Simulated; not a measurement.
# Pd: stress in a strained cell

Aim: deform Pd (z strained by -1.5 % at fixed volume) and compute stress, forces and field gradients with LAPW, PAW and all-electron datasets made for the crystal.

Program: an electronic-structure code. Level of theory: DFT PBE, scalar-relativistic. These are calculated values, not measurements.

1 further run of the same task is left out (set aside as unsound or not needed).

## Step 1: The starting structure

Symmetry: Fm-3m, No. 225, cubic system. Conventional cell: a = 3.945 Å, b = 3.945 Å, c = 3.945 Å, α = 90.00°, β = 90.00°, γ = 90.00°. Pd (site symmetry m-3m) has 12 Pd at 2.79 Å as nearest neighbours.

Structure file:

```cif
data_structure
_symmetry_space_group_name_H-M 'Fm-3m'
_symmetry_Int_Tables_number 225
_cell_length_a 3.9453
_cell_length_b 3.9453
_cell_length_c 3.9453
_cell_angle_alpha 90.000
_cell_angle_beta 90.000
_cell_angle_gamma 90.000
_cell_volume 61.41
loop_
_atom_site_label
_atom_site_type_symbol
_atom_site_symmetry_multiplicity
_atom_site_Wyckoff_symbol
_atom_site_fract_x
_atom_site_fract_y
_atom_site_fract_z
_atom_site_occupancy
Pd1 Pd 4 a 0.00000 0.00000 0.00000 1
```

The file gives the conventional cell by its symmetry; the runs use the cell typed in the input.

## Step 2: The deformed structure

Space group Fm-3m before, I4/mmm after.

## Step 3: All-electron LAPW

Input file input.yaml:

```yaml
crystal:
  lattice:
    - [0.0, 1.9876082609, 1.9430552011]
    - [1.9876082609, 0.0, 1.9430552011]
    - [1.9876082609, 1.9876082609, 0.0]
  atoms:
    - { symbol: Pd, position: [0.0, 0.0, 0.0] }
kpoints:
  mp_grid: { grid: [19, 19, 19] }
scf:
  occupations: { method: fermi_dirac, width: 0.08 }
hamiltonian:
  xc: pbe
  pseudopotentials: { kind: all_electron, lapw: { basis_error: 0.0005 } }
output:
  forces: true
  stress: true
  eigenvalues: true
```

Output, cut to the lines that bear on the results:

```text
LAPW: plane waves up to 8.570 Å⁻¹, error target 5.0e-4 eV per atom; small_component_spin mean_spin; Pd in spheres of 1.390 Å, 28 of its electrons in bands, Dirac shells []
[...]
Pseudopotentials: kind: all_electron
Pseudopotential: Pd, LAPW, valence charge 28, Koelling and Harmon's equation, gaussian nucleus
Functional definition: PBE
[...]
Crystal: 1 atoms, lattice volume = 15.352 Å³
Basis set: ecut = 279.8150379267007 eV, 169 PW (Γ), exchange–correlation at level 2
Bands: 18, of which v1, the nominal top of the filled ones, is band 14 counted from 1 (13 counted from 0)
Symmetry: 16 space group operations
Space group: I4/mmm (ITA 139), of the structure as read, at distance tolerance 2.5e-5 Å
k-points: 550 of 6859
[...]
SCF iter   1: F=—  HF=-137307.632577 eV  |F-HF|=—  |Δ(HF+E_count)|=         —  Δρ=4.92e-2  dr2=2.15e-1  ethr=7.66e-4  ⟨swp⟩=2.7  Hψ=63174  notcnv=0
[...]
the basis was enlarged: its passes take 324.1 KiB over the memory plan, 1 of 1 planned eigensolver slots
[...]
SCF iter   7: F=-137306.701145 eV  HF=-137306.701145 eV  |F-HF|=3.58e-9  |Δ(HF+E_count)|=   4.03e-8  Δρ=3.57e-6  dr2=1.14e-9  ethr=1.01e-10  ⟨swp⟩=3.0  Hψ=28888  notcnv=0
[...]
SCF converged after 7 iterations
Free energy (F): -137306.701145 eV
[...]
E sigma→0 (E₀):  -137306.678218 eV
Entropy (-TS):   -0.045854 eV (-45.854 meV/atom)
Fermi energy:    20.416689 eV
[...]
--- Forces (eV/Å), atoms counted from 1 ---
  atom   1  Pd    -0.00000000     0.00000000     0.00000000
[...]
--- Stress (GPa, compression-positive) ---
       -0.424328       0.000000       0.000000
        0.000000      -0.424328       0.000000
        0.000000       0.000000       0.580692
  P = ⅓ Tr σ = -0.0893 GPa (-0.893 kbar)
--- Band table (eV; the first three rows and the last of 550) ---
  k-point 0: bands = ["-303.8339", "-303.8339", "-303.8254", "-303.8140", "-303.8105", "-63.6076", "-29.1423", "-29.1351", "-29.1351", "13.5394", "17.6650", "17.6650", "17.8622", "19.1335", "19.3364", "37.3912", "41.7116", "41.7116"]
[...]
```

It took 35 s on 1 thread, shared host.

In short: pressure -0.09 GPa; no gap.

## Step 4: PAW on the default files

input.yaml: that of step 3 with these lines changed.

```diff
@@ -13,3 +13,3 @@
   xc: pbe
-  pseudopotentials: { kind: all_electron, lapw: { basis_error: 0.0005 } }
+  pseudopotentials: { kind: paw }
 output:
@@ -18 +18,2 @@
   eigenvalues: true
+  efg: { contact_densities: true }
```

Output, cut to the lines that bear on the results:

```text
Pd: output.efg is read without spin–orbit coupling, which moves field gradients at and beside such atoms by some per cent and up to a factor of two; PAW files take it under magnetization.noncollinear and magnetization.spin_orbit
[...]
Pseudopotentials: kind: paw
Pseudopotential: Pd, paw, valence charge 18, recommended cutoff 420 eV (normal)
[... 1 set-up line as earlier in the session ...]
[...]
Crystal: 1 atoms, lattice volume = 15.352 Å³
Basis set: ecut = 420 eV, 299 PW (Γ), exchange–correlation on 40×40×40 points (8 copies of the dense FFT grid, shifted against one another)
Bands: 13, of which v1, the nominal top of the filled ones, is band 9 counted from 1 (8 counted from 0)
[... 2 set-up lines as earlier in the session ...]
k-points: 550 of 6859
[...]
SCF converged after 6 iterations
Free energy (F): -6972.871379 eV
[...]
E sigma→0 (E₀):  -6972.848469 eV
Entropy (-TS):   -0.045820 eV (-45.820 meV/atom)
Fermi energy:    18.800217 eV
[...]
--- Forces (eV/Å), atoms counted from 1 ---
  atom   1  Pd     0.00000000     0.00000000     0.00000000
[...]
--- Stress (GPa, compression-positive) ---
       -0.320722       0.000000       0.000000
        0.000000      -0.320722       0.000000
        0.000000       0.000000       0.681545
  P = ⅓ Tr σ = 0.0134 GPa (0.134 kbar)
--- PAW observables at the nuclei: V_zz in 10²¹ V/m², potentials from the cell's mean, atoms counted from 1 ---
  atom   1  Pd V_zz =    +0.466260   η = 0.0000   by run symmetry: allowed
            electrostatic potential = -7254.751862 V   contact ρ = 865650.884053 e/Å³
--- Band table (eV; the first three rows and the last of 550) ---
  k-point 0: bands = ["-65.2257", "-30.7604", "-30.7528", "-30.7528", "11.9226", "16.0484", "16.0484", "16.2457", "17.5166", "17.7193", "35.7817", "40.0997", "40.0997"]
[...]
```

Run time: 4.3 s. Hardware: 1 thread, shared host.

Result: pressure 0.01 GPa; no gap; Vzz Pd 0.47 (η = 0.00) (10²¹ V/m²).

## Step 5: All-electron PAW on datasets made for the crystal

input.yaml: that of step 4 with these lines changed.

```diff
@@ -13,3 +13,3 @@
   xc: pbe
-  pseudopotentials: { kind: paw }
+  pseudopotentials: { kind: all_electron, datasets: crystal }
 output:
```

Output, cut to the lines that bear on the results:

```text
[...]
Pd: output.efg is read without spin–orbit coupling, which moves field gradients at and beside such atoms by some per cent and up to a factor of two; PAW files take it under magnetization.noncollinear and magnetization.spin_orbit
[...]
[... 1 set-up line as earlier in the session ...]
Pseudopotential: Pd, paw, valence charge 18, recommended cutoff 260 eV (normal), Koelling and Harmon's equation, gaussian nucleus
[... 1 set-up line as earlier in the session ...]
[...]
Crystal: 1 atoms, lattice volume = 15.352 Å³
Basis set: ecut = 260 eV, 153 PW (Γ), exchange–correlation on 30×30×30 points (8 copies of the dense FFT grid, shifted against one another)
Bands: 9, of which v1, the nominal top of the filled ones, is band 5 counted from 1 (4 counted from 0)
[... 2 set-up lines as earlier in the session ...]
k-points: 550 of 6859
[...]
Fermi energy:    20.416548 eV
[...]
  The terms above E_closure are by the made datasets' own strengths, without shells solved beside the bands.
--- Forces (eV/Å), atoms counted from 1 ---
  atom   1  Pd     0.00000000     0.00000000     0.00000000
[...]
--- Stress (GPa, compression-positive) ---
       -0.421088       0.000000       0.000000
        0.000000      -0.421088       0.000000
        0.000000       0.000000       0.585192
  P = ⅓ Tr σ = -0.0857 GPa (-0.857 kbar)
  It holds what live shells' own plane waves past their cutoff add
--- PAW observables at the nuclei: V_zz in 10²¹ V/m², potentials from the cell's mean, atoms counted from 1 ---
  atom   1  Pd V_zz =    +0.476222   η = 0.0000   by run symmetry: allowed
            electrostatic potential = -7254.810148 V   contact ρ = 865660.948182 e/Å³
--- Band table (eV; the first three rows and the last of 550) ---
  k-point 0: bands = ["13.5394", "17.6649", "17.6649", "17.8622", "19.1334", "19.3362", "37.3910"]
[...]
```

Wall time 15 s (1 thread, shared host).

This run gives: pressure -0.09 GPa; no gap; Vzz Pd 0.48 (η = 0.00) (10²¹ V/m²).

## Step 6: Stress and forces compared

Stress (GPa, compression positive):

| method | xx | yy | zz | yz | xz | xy |
| --- | --- | --- | --- | --- | --- | --- |
| LAPW | -0.42 | -0.42 | 0.58 | 0.00 | 0.00 | 0.00 |
| PAW | -0.32 | -0.32 | 0.68 | 0.00 | 0.00 | 0.00 |
| crystal datasets | -0.42 | -0.42 | 0.59 | 0.00 | 0.00 | 0.00 |

| method | pressure (GPa) | Vzz Pd (10²¹ V/m²) | SCF cycles, all passes | time |
| --- | --- | --- | --- | --- |
| LAPW | -0.09 | – | 7 | 35 s |
| PAW | 0.01 | 0.47 | 6 | 4.3 s |
| crystal datasets | -0.09 | 0.48 | 7 | 15 s |

## Step 7: Summary of results

| quantity | value |
| --- | --- |
| pressure | LAPW -0.09, PAW 0.01, crystal datasets -0.09 GPa |
| largest shear or deviatoric stress (LAPW) | 0.67 GPa |

The largest part of the stress beyond the pressure is 0.67 GPa in size, in the zz component. No run of the undeformed cell stands beside it, so the pressure holds what the given cell had before the change. PAW: stress within 0.10 GPa of LAPW. Crystal datasets: stress within 0.01 GPa of LAPW.
